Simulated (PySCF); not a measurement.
Record of a relaxation.

Species: ethylisocyanate, C₃H₅NO.
Bonds: C1–C2, C2–N3, N3–C4 (double), C4–O5 (double). Hydrogens: H6, H7, H8 on C1; H9, H10 on C2.

Computed by this run: PBE0-D3(BJ)/def2-SVP geometry optimisation, gas phase in PySCF; density fitting, grid level 1; the optimiser is geomeTRIC in internal coordinates, started from a GFN2-xTB structure with every atom displaced at random (about 0.01 Å). The frame can shift and turn from step to step; on so coarse a grid that alone can change the energy by a few meV, and forces under 0.02 eV/Å are noise.

Step 0: E = -6716.8699 eV, largest atomic force 6.619 eV/Å
```
atom  x, y, z in Å  |  force x, y, z in eV/Å
C1     -1.071   -0.501    0.069   -1.201   2.038  -0.520
C2     -0.241    0.775   -0.072   -0.080  -0.699   0.819
N3      1.123    0.486   -0.245    2.805  -1.464   0.285
C4      2.044   -0.290   -0.028   -5.258   3.897  -0.991
O5      2.979   -0.926    0.066    3.493  -2.433   0.522
H6     -2.137   -0.191    0.196    0.425  -0.398   0.012
H7     -0.995   -1.093   -0.827    0.083  -0.540  -0.608
H8     -0.756   -1.056    0.918    0.351  -0.783   1.066
H9     -0.545    1.365   -0.926   -0.454   0.381  -0.482
H10    -0.350    1.411    0.828   -0.164   0.001  -0.104
```

Step 1: E = -6716.9532 eV, largest atomic force 2.494 eV/Å
```
atom  x, y, z in Å  |  force x, y, z in eV/Å
C1     -1.084   -0.363    0.089    0.172  -0.186   0.247
C2     -0.145    0.827    0.020   -0.035   0.137  -0.387
N3      1.226    0.456   -0.185   -1.486   0.521  -0.028
C4      1.882   -0.542   -0.227    2.426  -0.416   0.401
O5      2.779   -1.308   -0.214   -0.987  -0.162  -0.270
H6     -2.124   -0.041    0.229   -0.050   0.038  -0.015
H7     -1.023   -0.970   -0.830   -0.019   0.046   0.068
H8     -0.804   -0.998    0.952   -0.121   0.024  -0.212
H9     -0.446    1.507   -0.802    0.067  -0.076   0.174
H10    -0.212    1.413    0.950    0.032   0.074   0.022
```

Step 2: E = -6717.0494 eV, largest atomic force 0.705 eV/Å
```
atom  x, y, z in Å  |  force x, y, z in eV/Å
C1     -1.082   -0.366    0.092    0.066   0.003   0.064
C2     -0.147    0.829    0.020    0.039   0.001   0.006
N3      1.231    0.474   -0.159    0.109  -0.694  -0.059
C4      1.932   -0.510   -0.206    0.232   0.464   0.108
O5      2.747   -1.355   -0.250   -0.407   0.194  -0.036
H6     -2.125   -0.039    0.215   -0.001   0.017  -0.021
H7     -1.015   -0.974   -0.823   -0.018   0.004  -0.017
H8     -0.827   -1.008    0.951   -0.007   0.008  -0.045
H9     -0.439    1.503   -0.803    0.006  -0.024   0.005
H10    -0.224    1.427    0.944   -0.020   0.027  -0.005
```

Step 3: E = -6717.0602 eV, largest atomic force 0.220 eV/Å
```
atom  x, y, z in Å  |  force x, y, z in eV/Å
C1     -1.082   -0.370    0.091    0.007  -0.001  -0.002
C2     -0.147    0.824    0.023    0.069   0.069   0.037
N3      1.231    0.473   -0.149   -0.068  -0.209   0.007
C4      1.949   -0.490   -0.193   -0.005   0.161  -0.003
O5      2.742   -1.350   -0.253    0.021  -0.021   0.008
H6     -2.124   -0.035    0.205    0.003   0.000  -0.006
H7     -1.014   -0.976   -0.825   -0.009   0.001  -0.013
H8     -0.836   -1.014    0.948    0.008  -0.010   0.006
H9     -0.435    1.491   -0.806   -0.009   0.007  -0.022
H10    -0.233    1.430    0.941   -0.017   0.004  -0.012
```

Step 4: E = -6717.0625 eV, largest atomic force 0.129 eV/Å
```
atom  x, y, z in Å  |  force x, y, z in eV/Å
C1     -1.087   -0.372    0.088   -0.011  -0.010  -0.012
C2     -0.150    0.820    0.022    0.070   0.063   0.003
N3      1.227    0.465   -0.144   -0.089  -0.091   0.019
C4      1.962   -0.483   -0.185   -0.061   0.100  -0.014
O5      2.763   -1.334   -0.244    0.092  -0.056   0.013
H6     -2.128   -0.034    0.200   -0.001  -0.005   0.003
H7     -1.021   -0.977   -0.829    0.000   0.003  -0.004
H8     -0.844   -1.019    0.945    0.008  -0.004   0.004
H9     -0.434    1.485   -0.810    0.000   0.002  -0.011
H10    -0.240    1.429    0.938   -0.007  -0.003  -0.003
```

Step 5: E = -6717.0657 eV, largest atomic force 0.118 eV/Å
```
atom  x, y, z in Å  |  force x, y, z in eV/Å
C1     -1.101   -0.378    0.079   -0.031  -0.008  -0.022
C2     -0.157    0.809    0.018    0.032   0.036  -0.032
N3      1.214    0.443   -0.132   -0.070   0.050   0.012
C4      1.993   -0.465   -0.160   -0.056  -0.009  -0.009
O5      2.829   -1.284   -0.206    0.103  -0.055   0.012
H6     -2.140   -0.032    0.188    0.000  -0.007   0.012
H7     -1.039   -0.978   -0.842    0.013   0.000   0.009
H8     -0.864   -1.030    0.932    0.004   0.005  -0.001
H9     -0.431    1.470   -0.822    0.007  -0.005   0.008
H10    -0.254    1.425    0.928   -0.002  -0.007   0.010
```

Step 6: E = -6717.0664 eV, largest atomic force 0.044 eV/Å
```
atom  x, y, z in Å  |  force x, y, z in eV/Å
C1     -1.109   -0.380    0.071   -0.020  -0.003  -0.016
C2     -0.161    0.805    0.014    0.004   0.012  -0.015
N3      1.208    0.432   -0.127   -0.019   0.036  -0.003
C4      2.005   -0.459   -0.145   -0.021  -0.014   0.005
O5      2.860   -1.260   -0.180    0.038  -0.022   0.005
H6     -2.147   -0.033    0.181    0.001  -0.002   0.006
H7     -1.045   -0.979   -0.850    0.009  -0.003   0.007
H8     -0.873   -1.033    0.925    0.001   0.003   0.000
H9     -0.427    1.465   -0.829    0.007  -0.003   0.005
H10    -0.262    1.422    0.922    0.001  -0.004   0.006
```

Step 7: E = -6717.0665 eV, largest atomic force under 0.02 eV/Å
```
atom  x, y, z in Å  |  force x, y, z in eV/Å
C1     -1.111   -0.379    0.067   -0.004   0.002  -0.007
C2     -0.161    0.805    0.011   -0.005  -0.002   0.001
N3      1.207    0.430   -0.124    0.005   0.010  -0.009
C4      2.006   -0.460   -0.138   -0.002  -0.006   0.009
O5      2.865   -1.257   -0.168    0.000  -0.001   0.002
H6     -2.149   -0.033    0.176    0.000   0.001   0.000
H7     -1.044   -0.980   -0.852    0.004  -0.002   0.002
H8     -0.875   -1.031    0.922   -0.001   0.001   0.001
H9     -0.424    1.465   -0.832    0.003   0.000   0.001
H10    -0.265    1.422    0.920    0.000  -0.002   0.001
```

Problem. Summarise the path.

Solution. The energy falls by 18.96 kJ/mol from step 0 to step 7; nine tenths of that is first reached at step 2. It falls at every step. The largest force goes from 6.619 to under 0.02 eV/Å. Among the bonds C4=O5 changes most (a near tie, within 0.001 Å, with another), from 1.135 to 1.173 Å; the atoms move by 0.075 Å rms after alignment.

What follows is the cost of the whole optimisation. The run took 20 s of wall time on Arm Neoverse V2, one thread, no GPU, shared host, and the process peaked at 0.39 GiB of memory.
